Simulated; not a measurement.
Te3As2 (C2/m, No. 12), treated with G0W0@PBEsol (plane waves, hard PAW, contour deformation).

The cell has the measured lattice parameters. Conventional cell: a = 14.3370 Å, b = 4.0150 Å, c = 9.8870 Å, α = 90.00°, β = 95.06°, γ = 90.00°.

The quasiparticle gap at Γ at a fixed k mesh 2×2×1:

```tsv
response cutoff	value (eV)
75 eV, 768 empty bands	1.871
100 eV, 1182 empty bands	1.862
125 eV, 1653 empty bands	1.854
150 eV, 2172 empty bands	1.850
```

### Question
Taking the value to converge with the response cutoff E as E^(−3/2), extrapolate from the last two rows.

### Answer
With y = y∞ + c/w and weights w = 1398 and 1837 for the last two rows, y∞ = (w2 y2 − w1 y1)/(w2 − w1) = (1837 × 1.850 − 1398 × 1.854)/439 = 1.837 eV, which lies 0.013 beyond the last row. Successive pairs of rows give 1.845, 1.834, 1.837. The limit also hangs on the law assumed, so its last digits aren't firm.

The other settings are not extrapolated, so this is the limit in one setting alone.

The smallest gap on this mesh is 1.14 eV at the highest cutoff, and is indirect: the valence top is at Γ, the conduction bottom at another k-point.

Spin–orbit coupling is not included; with these elements it can move the gap by several tenths of an eV or more.

The program is a code for electronic structure.
